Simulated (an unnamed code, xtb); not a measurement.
# Two isomers of C3H7P

Structure a is `C[C@@H]1CP1`, a singlet and structure b is `CC(C)=P`, a singlet. Both are isolated molecules in the gas phase, relaxed with PBE0-D3(BJ)/def2-SVP.

a (Å):

```yaml
atoms:
  - { symbol: C, position_ang: [-2.2937, -0.4529, 1.6424] }
  - { symbol: C, position_ang: [-2.7640, 0.3916, 0.4887] }
  - { symbol: C, position_ang: [-1.9334, 0.5287, -0.7395] }
  - { symbol: P, position_ang: [-2.1286, 2.1271, 0.2046] }
  - { symbol: H, position_ang: [-2.7848, -0.1630, 2.5835] }
  - { symbol: H, position_ang: [-2.5132, -1.5187, 1.4614] }
  - { symbol: H, position_ang: [-1.2064, -0.3541, 1.7862] }
  - { symbol: H, position_ang: [-3.8450, 0.3347, 0.3069] }
  - { symbol: H, position_ang: [-0.9426, 0.0634, -0.7388] }
  - { symbol: H, position_ang: [-2.4318, 0.4981, -1.7137] }
  - { symbol: H, position_ang: [-0.9431, 1.9576, 0.9887] }
```

b (Å):

| atom | x (Å) | y (Å) | z (Å) |
| --- | --- | --- | --- |
| C | -2.0028 | 0.6672 | 1.7393 |
| C | -2.1266 | -0.0506 | 0.4330 |
| C | -2.4870 | 0.8157 | -0.7372 |
| P | -1.9010 | -1.7008 | 0.1753 |
| H | -2.9508 | 1.1763 | 1.9886 |
| H | -1.7378 | -0.0015 | 2.5684 |
| H | -1.2374 | 1.4604 | 1.6701 |
| H | -1.7330 | 1.6100 | -0.8772 |
| H | -2.5670 | 0.2464 | -1.6742 |
| H | -3.4493 | 1.3265 | -0.5584 |
| H | -1.5897 | -2.0582 | 1.5305 |

Energies in hartree; the thermal terms are from PBE0-D3(BJ)/def2-SVP harmonic frequencies (ideal gas, rigid rotor, one conformer each, 298.15 K, 1 atm) and include the zero-point energy:

|  | a | b |
| --- | --- | --- |
| E, CCSD(T)/def2-SVP | −458.811656 | −458.814777 |
| E, MP2/def2-SVP | −458.739270 | −458.738764 |
| E, MP2/def2-TZVPP | −459.112213 | −459.108640 |
| zero-point energy | 0.091833 | 0.090641 |
| H(298 K) − E | 0.097698 | 0.097149 |
| G(298 K) − E | 0.064288 | 0.062253 |

Task: Correct the CCSD(T) difference for the basis set by the MP2 change, then work out ΔE, ΔE₀, ΔH and ΔG for a → b in kcal/mol (1 Eh = 627.51 kcal/mol) and the equilibrium ratio [b]/[a].

Result: 1. Differences b − a: CCSD(T) −0.003121, MP2 in the small set +0.000506, MP2 in the large set +0.003573 Eh.
2. ΔE = −0.003121 + (+0.003573 − (+0.000506)) = −0.000054 Eh = −0.03 kcal/mol.
3. ΔE₀ = ΔE + ΔZPE = −0.000054 + (−0.001192) Eh = −0.78 kcal/mol.
4. ΔH = ΔE + (−0.000549) Eh = −0.38 kcal/mol.
5. ΔG = ΔE + (−0.002035) Eh = −1.31 kcal/mol, so ΔS = (ΔH − ΔG)/T = +13.1 J/(mol K).
6. kT = 0.9442 mEh, so K = [b]/[a] = exp(−ΔG/kT) = exp(+2.21) ≈ 9.1.

Structure b is favoured at this temperature. An error of 1 kcal/mol in ΔG would change K by a factor of 5.4. Mirror images and further conformers aren't counted.

As drawn, b has 1 C=P in place of 2 C–P. Structure a has a 3-membered ring, b no ring.

Other levels gave ΔE = +3.1 (GFN2-xTB); +15.6 (HF/STO-3G, GFN2-xTB geometries); +1.0 (r2SCAN-D4/def2-SVP, GFN2-xTB geometries); +3.0 (PBE0-D3(BJ)/def2-SVP); −0.7 (HF/def2-SVP); +0.3 (MP2/def2-SVP); −2.0 (CCSD(T)/def2-SVP) kcal/mol. The correlated steps freeze 8 core orbitals. Programs: unnamed code, xtb 6.7.1.

Wall time of the runs with 11 atoms in the input: unnamed code (12 runs), 0.26 s to 1.9 min each. They ran on 2 threads of Intel Xeon at 2.7 GHz. The times give a sense of scale. The hosts were shared, and the unnamed code was a development build.
